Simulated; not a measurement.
The multiplicity was assumed; other spin states weren't computed.

H12MnO6 (charge +2) (charge 2, multiplicity 6)

All values below come from PBE0-D3(BJ)/def2-TZVP // PBE-D3(BJ)/def2-SVP.

```yaml
highest_occupied_spin_orbital: -15.96 eV
charge on the central atom (Mulliken): 1.16 e
total_energy: -1608.6951 Ha
cost: roughly 60 core-seconds
```

```xyz
19

Mn     0.0007    -0.0018     0.0011
O      2.1862    -0.0009    -0.0043
H      2.7753     0.7802    -0.0066
H      2.7785    -0.7797    -0.0047
O      0.0030     2.1840    -0.0005
H      0.0023     2.7753     0.7790
H      0.0039     2.7739    -0.7810
O      0.0014     0.0023     2.1867
H      0.7808     0.0028     2.7780
H     -0.7791     0.0044     2.7767
O     -2.1850     0.0010     0.0028
H     -2.7747     0.7816     0.0029
H     -2.7766    -0.7783     0.0015
O     -0.0039    -2.1872     0.0013
H     -0.0033    -2.7783     0.7809
H     -0.0053    -2.7775    -0.7789
O     -0.0013    -0.0011    -2.1846
H      0.7784     0.0007    -2.7756
H     -0.7815    -0.0014    -2.7748
```
Charge +2, spin multiplicity 6.
